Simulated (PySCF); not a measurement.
The numbers are results of PySCF 2.14.0 with PBE-D3(BJ)/def2-TZVP // B3LYP-D3(BJ)/def2-TZVP, not measurements. Isolated molecules, 0 K electronic values unless said otherwise. One relaxed conformer stands for a flexible species; it need not be the lowest. Delta-SCF ions had no search for a lower state. Excitations are Tamm–Dancoff values on a coarser integration grid. The basis has no diffuse functions, so Rydberg states are missing or too high.

Reference species (SMILES): `C=CC=C` (C–C–C–C torsion 180°) (neutral, multiplicity 1).

- vertical ionisation energy (Delta-SCF): 8.91 eV
- T1 excitation (TDA): 3.23 eV
- HOMO: -5.84 eV
- HOMO–LUMO gap: 4.02 eV

Changed species: `C#CCC`.

What does the change do to the vertical ionisation energy (Delta-SCF), T1 excitation (TDA), HOMO and HOMO–LUMO gap?

the vertical ionisation energy (Delta-SCF) rises by 1.04 eV, to 9.95 eV; the T1 excitation (TDA) rises by 2.25 eV, to 5.48 eV; the HOMO falls by 0.60 eV, to -6.44 eV; the HOMO–LUMO gap increases by 2.47 eV, to 6.49 eV.
